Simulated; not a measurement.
Input:

Input:
```yaml
crystal:
  periodic: [false, false, false]
  atoms:
    - {symbol: S, position_ang: [-0.00000000, -0.00000000, -1.55270816]}
    - {symbol: C, position_ang: [0.00000000, 0.00000000, 0.00000000]}
    - {symbol: S, position_ang: [0.00000000, 0.00000000, 1.55270816]}
basis:
  gaussian:
    orbitals: def2-TZVPD
hamiltonian:
  xc: {name: wB97X-V}
magnetization: {spin_polarized: true, initial_magnetization: 2}
```

Task: Which total energy does the run end on?

Result: -834.26350 Eh (wB97X-V/def2-TZVPD). This is the unrestricted triplet (⟨S²⟩ = 2.009) at the fixed linear geometry, an excited state; the ground state of CS2 is a singlet. The basis has 129 functions.
